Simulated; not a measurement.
Gas-phase enthalpy of formation at 298 K, by the atomisation route, of Cc1cccs1 (SMILES; C5H6S). Geometries: B3LYP-D3(BJ)/def2-TZVP minima from the program. Cores are frozen in the correlated levels unless marked. Open shells are spin-unrestricted. Spin-orbit coupling is left out. No relativistic terms. CBS(X,Y): correlation extrapolated as X^-3; Hartree-Fock from the larger set. Unstable Hartree-Fock reference: Cc1cccs1. Thermal terms are rigid-rotor harmonic-oscillator values from B3LYP-D3(BJ) frequencies at 298.15 K and 1 atm. 1 Eh = 627.5095 kcal/mol.

| species | count | E, CCSD(T)/CBS(cc-pV(T+d)Z,cc-pV(Q+d)Z) (Eh) | E, PBE/def2-TZVPD (Eh) | measured ΔHf at 0 K (kcal/mol) | H(298) - H(0) of the element (kcal/mol) |
|---|---|---|---|---|---|
| Cc1cccs1 | 1 | -591.62616 | -591.98425 | - | - |
| C atom | 5 | -37.78949 | -37.79605 | 169.98 | 0.25 |
| H atom | 6 | -0.49995 | -0.49962 | 51.63 | 1.01 |
| S atom | 1 | -397.67525 | -397.93910 | 65.66 | 1.05 |

Molecule: zero-point energy 59.11, H(298) - H(0) 4.24 kcal/mol. The route leaves out scalar relativity and anharmonic zero-point terms, the atoms' spin-orbit terms, and in the frozen-core level the core correlation. Atomic data: G2/97 table in ASE.

Measured: 20.0 kcal/mol (CRC Handbook, as tabulated in the package chemicals). This is an older compilation, not checked against later work.

**Question.** Work out De, D0 and ΔHf at 0 and 298 K at both levels, and their errors against the measured value.

**Answer.** 
The atoms' values sum to 1225.34 (0 K) and 8.36 (thermal), in kcal/mol.
- CCSD(T)/CBS(cc-pV(T+d)Z,cc-pV(Q+d)Z): De = 1257.38; D0 = 1257.38 - 59.11 = 1198.27; ΔHf(0 K) = 1225.34 - 1198.27 = 27.07; ΔHf(298 K) = 27.07 + 4.24 - 8.36 = 22.95; error +2.9.
- PBE/def2-TZVPD: De = 1297.18; D0 = 1297.18 - 59.11 = 1238.07; ΔHf(0 K) = 1225.34 - 1238.07 = -12.73; ΔHf(298 K) = -12.73 + 4.24 - 8.36 = -16.85; error -36.9.
